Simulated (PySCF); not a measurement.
CH2, SMILES [CH2] (connectivity only; charge and spin as stated), neutral, multiplicity 1. Heavy atoms are numbered as in [CH2:1]. Hydrogens are named by the atom that carries them.

Coordinates come from a B3LYP-D3(BJ)/def2-TZVPD optimisation. The isomer is the one that the SMILES or the coordinates give; other isomers of the formula were not compared.

These are r2SCAN/def2-TZVPD (PySCF) values and carry that method's errors.

Atomic charges (e), one atom of each kind:

```csv
atom,meta-Löwdin,IAO
C1 (CH2),(withheld),-0.30
H on C1,(withheld),0.15
```

What belongs in the gaps? (An estimate is asked for; the answer gives what the named calculation found.)


- C1 (CH2), meta-Löwdin: -0.23
- H on C1, meta-Löwdin: 0.12
